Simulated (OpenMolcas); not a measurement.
# A workflow on SiH3OF (SMILES O[SiH2]F), part 2 of 3

OpenMolcas 26.06. Earlier steps stand in the parts before.

## 5. An energy scan at SC-NEVPT2(2,2)/ANO-RCC-VDZP (DKH2, pt2 variant SC-NEVPT2) (run 4)

Contents of step4.inp:

```
* FH3OSi NEVPT2
>>> COPY $CurrDir/step2.RasOrb $Project.RasOrb
>>> ForEach K in (1, 2, 3, 4, 5, 6, 7, 8, 9)

&GATEWAY
  COORD=$CurrDir/point$K.xyz
  BASIS=ANO-RCC-VDZP
  GROUP=NoSym

&SEWARD

&RASSCF
  FILEORB=$Project.RasOrb
  SPIN=1
  NACTEL=2 0 0
  INACTIVE=16
  RAS2=2
  ORBLISTING=Nothing
  ORBAPPEAR=Compact

&CASPT2
  SC-NEVPT2
  FROZEN=7
>>> EndDo
```

Run with:

```bash
$ export MOLCAS_MEM=1860
$ pymolcas step4.inp > step4.log
```

Standard output:

```text
--- Start Module: gateway ---

                                              &GATEWAY

                       available to each process: 1.9 GB of memory, 1 thread

++    Symmetry information:
      ---------------------

                    Character Table for C1

                             E
                    a        1  x, y, xy, Rz, z, xz, Ry, yz, Rx, I
--

++    Basis set information:
      ----------------------

      Basis set label: O.ANO-RCC...3S2P1D.

      Electronic valence basis set:
      ------------------
      Associated Effective Charge   8.000000 au
      Associated Actual Charge      8.000000 au
      Nuclear Model: Point charge

      Shell  nPrim  nBasis  Cartesian Spherical Contaminant
         s      14       3        X
         p       9       2        X
         d       4       1                 X

      Basis set label: SI.ANO-RCC...4S3P1D.

      Electronic valence basis set:
      ------------------
      Associated Effective Charge  14.000000 au
      Associated Actual Charge     14.000000 au
      Nuclear Model: Point charge

      Shell  nPrim  nBasis  Cartesian Spherical Contaminant
         s      17       4        X
         p      12       3        X
         d       5       1                 X

      Basis set label: F.ANO-RCC...3S2P1D.

      Electronic valence basis set:
      ------------------
      Associated Effective Charge   9.000000 au
      Associated Actual Charge      9.000000 au
      Nuclear Model: Point charge

      Shell  nPrim  nBasis  Cartesian Spherical Contaminant
         s      14       3        X
         p       9       2        X
         d       4       1                 X

      Basis set label: H.ANO-RCC...2S1P.

      Electronic valence basis set:
      ------------------
      Associated Effective Charge   1.000000 au
      Associated Actual Charge      1.000000 au
      Nuclear Model: Point charge

      Shell  nPrim  nBasis  Cartesian Spherical Contaminant
         s       8       2        X
         p       4       1        X
--

++    Molecular structure info:
      -------------------------

                    ************************************************
                    **** Cartesian Coordinates / bohr, angstrom ****
                    ************************************************

     Center  Label                x              y              z                     x              y              z
        1      O1              -1.650092      -0.567445      -1.502510             -0.873191      -0.300279      -0.795094
        2      SI2              0.677673      -0.189689       0.477923              0.358609      -0.100379       0.252906
        3      F3               0.341662      -1.743839       2.679254              0.180800      -0.922800       1.417800
        4      H4              -3.276579       0.111722      -1.089605             -1.733891       0.059121      -0.576594
        5      H5               2.978036      -1.038554      -0.844318              1.575909      -0.549579      -0.446794
        6      H6               0.822804       2.446290       1.410881              0.435409       1.294521       0.746606

                    ***************************************
                    *    InterNuclear Distances / bohr    *
                    ***************************************

               1 O1            2 SI2           3 F3            4 H4            5 H5            6 H6
    1 O1       0.000000
    2 SI2      3.079497        0.000000
    3 F3       4.778926        2.715537        0.000000
    4 H4       1.810309        4.264282        5.544283        0.000000
    5 H5       4.698375        2.785779        4.456844        6.364237        0.000000
    6 H6       4.866791        2.799975        4.404254        5.339248        4.677081        0.000000

                    *******************************************
                    *    InterNuclear Distances / angstrom    *
                    *******************************************

               1 O1            2 SI2           3 F3            4 H4            5 H5            6 H6
    1 O1       0.000000
    2 SI2      1.629600        0.000000
    3 F3       2.528899        1.437000        0.000000
    4 H4       0.957974        2.256561        2.933908        0.000000
    5 H5       2.486273        1.474171        2.358460        3.367809        0.000000
    6 H6       2.575395        1.481683        2.330631        2.825409        2.475005        0.000000

                    **************************************
                    *    Valence Bond Angles / degree    *
                    **************************************
                          Atom centers                 Phi
                      3 F3       2 SI2      5 H5       108.21
                      3 F3       2 SI2      6 H6       105.97
                      5 H5       2 SI2      6 H6       113.72
--

            Nuclear Potential Energy            125.15404202 au

--- Stop Module: gateway /rc=_RC_ALL_IS_WELL_ ---

--- Start Module: seward ---

                                              &SEWARD

                       available to each process: 1.9 GB of memory, 1 thread

[... 121 lines left out ...]
                                         RASSCF iterations: Energy and convergence statistics
[... 22 lines left out ...]
      conf/sym  11     Coeff  Weight
[... 24 lines left out ...]
      Final state energy(ies):
[... 87 lines left out ...]
      Spin density orbitals for root   1 are written to the SPDORB.1 file
[... 93 lines left out ...]
      Reference energy:        -465.8940088836
[... 16 lines left out ...]
      Total energy:            -466.3565761440
[... 282 lines left out ...]
      Convergence after 15 iterations
[... 16 lines left out ...]
      Natural orbitals and occupation numbers for root  1
[... 23 lines left out ...]
::    RASSCF root number  1 Total energy:   -465.92331543
[... 96 lines left out ...]
 ###    WARNING: User changed nr of frozen orbitals.                         ###
[... 84 lines left out ...]
      Total energy:            -466.3895868578
[... 15 lines left out ...]
      Reference weight:           0.88383
[... 288 lines left out ...]
      Note: transformation to natural orbitals
[... 12 lines left out ...]
      *                                                    Final results                                                     *
[... 20 lines left out ...]
      Von Neumann Entropy (Root   1) =  0.08030
[... 141 lines left out ...]
      Imaginary shift                            0.00
[... 40 lines left out ...]
      Reference weight:           0.88057
[... 27 lines left out ...]
::    SC-NEVPT2 Root  1     Total energy:   -466.38504203
[... 277 lines left out ...]
      printout of CI-coefficients larger than  0.05 for root  1
[... 12 lines left out ...]
++    Final optimization conditions:
[... 46 lines left out ...]
      Dipole Moment (debye):
[... 130 lines left out ...]
 Compute H0 matrices for state    1
[... 29 lines left out ...]
  FINAL SC-NEVPT2 RESULT:
[... 208 lines left out ...]
      Nuclear repulsion energy =  102.87511339
[... 90 lines left out ...]
      energy=    -465.828205
[... 15 lines left out ...]
      RASSCF energy for state  1                   -465.82820451
[... 97 lines left out ...]
      Natural orbitals for root   1 are written to the RASORB.1 file
[... 92 lines left out ...]
  FINAL PC-NEVPT2 RESULT:
[... 15 lines left out ...]
      Reference energy:        -465.8282045110
[... 275 lines left out ...]
                                         RASSCF iterations: Energy and convergence statistics
[... 22 lines left out ...]
      conf/sym  11     Coeff  Weight
[... 24 lines left out ...]
      Final state energy(ies):
[... 86 lines left out ...]
      Spin density orbitals for root   1 are written to the SPDORB.1 file
[... 93 lines left out ...]
      Reference energy:        -465.7754568572
[... 16 lines left out ...]
      Total energy:            -466.2367263583
[... 282 lines left out ...]
      Convergence after 17 iterations
[... 16 lines left out ...]
      Natural orbitals and occupation numbers for root  1
[... 23 lines left out ...]
::    RASSCF root number  1 Total energy:   -465.73959126
[... 95 lines left out ...]
 ###    WARNING: User changed nr of frozen orbitals.                         ###
[... 84 lines left out ...]
      Total energy:            -466.1795224329
[... 15 lines left out ...]
      Reference weight:           0.88242
[... 288 lines left out ...]
      Note: transformation to natural orbitals
[... 12 lines left out ...]
      *                                                    Final results                                                     *
[... 20 lines left out ...]
      Von Neumann Entropy (Root   1) =  0.95629
[... 140 lines left out ...]
      Imaginary shift                            0.00
[... 40 lines left out ...]
      Reference weight:           0.88685
[... 27 lines left out ...]
::    SC-NEVPT2 Root  1     Total energy:   -466.15153906
[... 277 lines left out ...]
      printout of CI-coefficients larger than  0.05 for root  1
[... 12 lines left out ...]
++    Final optimization conditions:
[... 46 lines left out ...]
      Dipole Moment (debye):
[... 11 lines left out ...]
      LoProp population analysis for root number:  1
      -----------------------------------------------

++    LoProp analysis:
      ----------------

++    Static properties:
      ------------------

      LoProp Charges per center

                   O1       SI2      F3       H4       H5       H6
      Nuclear      8.0000  14.0000   9.0000   1.0000   1.0000   1.0000
      Electronic  -8.7848 -13.2974  -9.0021  -0.6491  -1.1234  -1.1432

      Total       -0.7848   0.7026  -0.0021   0.3509  -0.1234  -0.1432
--

      Natural Bond Order analysis for root number:  1

++    Natural Bond Order analysis
      ---------------------------
      Based on LoProp computed density
      -------------------------------------------------------------------------------------
      Atom A       Atom B       Bond Order
      -------------------------------------------------------------------------------------
      NBO located      0.999 non-bonded electrons on atom O1
      NBO located      0.996 non-bonded electrons on atom SI2
      NBO located      1.000 non-bonded electrons on atom SI2
      NBO located      1.000 non-bonded electrons on atom SI2
      NBO located      0.999 non-bonded electrons on atom SI2
      NBO located      0.998 non-bonded electrons on atom SI2
      NBO located      1.000 non-bonded electrons on atom F3
      NBO located      1.000 non-bonded electrons on atom F3
      NBO located      1.013 non-bonded electrons on atom F3
      The remaining    9.358 electrons are to be considered as diffuse
--

--

      Average orbitals are written to the RASORB file
      Natural orbitals for root   1 are written to the RASORB.1 file
      Spin density orbitals for root   1 are written to the SPDORB.1 file

--- Stop Module: rasscf /rc=_RC_ALL_IS_WELL_ ---
--- Module rasscf spent 2 seconds ---

--- Start Module: caspt2 ---

                                              &CASPT2

                       available to each process: 1.9 GB of memory, 1 thread

 ###############################################################################
 ###    WARNING: User changed nr of frozen orbitals.                         ###
 ###############################################################################

++    Wave function specifications:
      -----------------------------

      Number of closed shell electrons          18
      Number of electrons in active shells       2
      Max number of holes in RAS1 space          0
      Max number of electrons in RAS3 space      0
      Number of inactive orbitals                9
      Number of active orbitals                  2
      Number of secondary orbitals              43
      Spin quantum number                      0.0
      State symmetry                             1
      Number of CSFs                             3
      Number of CASSCF root(s) available         1
      NEVPT2 state passed to geometry opt.       1
      A file JOBMIX will be created
      This is a CASSCF or RASSCF reference function
--

++    Orbital specifications:
      -----------------------

      Symmetry species                           1
                                                 a
      Frozen orbitals                            7
      Inactive orbitals                          9
      Active orbitals                            2
      Secondary orbitals                        43
      Deleted orbitals                           0
      Number of basis functions                 61
--

++    NEVPT2 specifications:
      ----------------------

      Type of calculation                        SS-NEVPT2
      Internal contraction for energies          partially and strongly contracted
                                                 (PC-NEVPT2 and SC-NEVPT2)
      Denominator threshold for SC-NEVPT2        1.00E-09
      Fock operator                              state-specific
      0th-order Hamiltonian                      DYALL
      IPEA shift                                 0.00
      Real shift                                 0.00
      Imaginary shift                            0.00
      The input orbitals will be transformed to quasi-canonical
--

--------------------------------------------------------------------------------
 Estimated memory requirements:
  POLY3 :                   250070
  RHS:                      298402
  SIGMA :                   335140
  PRPCTL:                        0
 Available workspace:    232488648

++ NEVPT2 computation for group   1

********************************************************************************
 Multi-State initialization phase begins for group   1
--------------------------------------------------------------------------------
********************************************************************************
 Compute H0 matrices for state    1
--------------------------------------------------------------------------------
--------------------------------------------------------------------------------
 H0 matrices have been computed.

********************************************************************************
  NEVPT2 EQUATION SOLUTION
--------------------------------------------------------------------------------

  Total nr of NEVPT2 parameters:
   Before reduction:      122750
   After  reduction:      117969

 Variance of |WF0>:       1.7472160132
-----------------------------------------------------------------------------------------------------------------------------

  FINAL PC-NEVPT2 RESULT:

      Reference energy:        -465.7222553565
      E2 (Non-variational):      -0.4233302565
      E2 (Variational):          -0.4233302565
      Total energy:            -466.1455856130
      Residual norm:              0.0000000000
      Reference weight:           0.88773

      Contributions to the PC-NEVPT2 correlation energy
      Active & Virtual Only:         -0.0000155642
      One Inactive Excited:          -0.0614425370
      Two Inactive Excited:          -0.3618721553

  FINAL SC-NEVPT2 RESULT:

      Reference energy:        -465.7222553565
      E2 (Non-variational):      -0.4233156665
      E2 (Variational):          -0.4233156665
      Total energy:            -466.1455710229
      Residual norm:              0.0000000000
      Reference weight:           0.88775

      Contributions to the SC-NEVPT2 correlation energy
      Active & Virtual only:         -0.0000155922
      One Inactive Excited:          -0.0614280691
      Two Inactive Excited:          -0.3618720052

   (Skip denominator check etc. with SC-NEVPT2 wavefunction)

   (Skipping property calculation,
    use PROP keyword to activate)
--

  Total SC-NEVPT2 energies:
::    SC-NEVPT2 Root  1     Total energy:   -466.14557102

  A NEW JOBIPH FILE NAMED 'JOBMIX' IS PREPARED.
********************************************************************************
--- Stop Module: caspt2 /rc=_RC_ALL_IS_WELL_ ---

>>> END FOREACH

.##################.
.# Happy landing! #.
.##################.

    Timing: Wall=82.35 User=69.50 System=11.69
```

Run time: 83 s. Hardware: 1 thread of AMD EPYC 7R43 (Zen 3), shared host; peak memory 0.41 GiB.

The scan, from its lowest point:

```csv
F3–Si2 (Å),energy (kJ/mol)
1.437,86.3
1.596,0.0
1.756,11.6
1.995,97.4
2.314,239.1
2.713,401.0
3.192,551.9
3.831,624.7
4.788,640.3
```

(Part 2 of 3 ends here.)
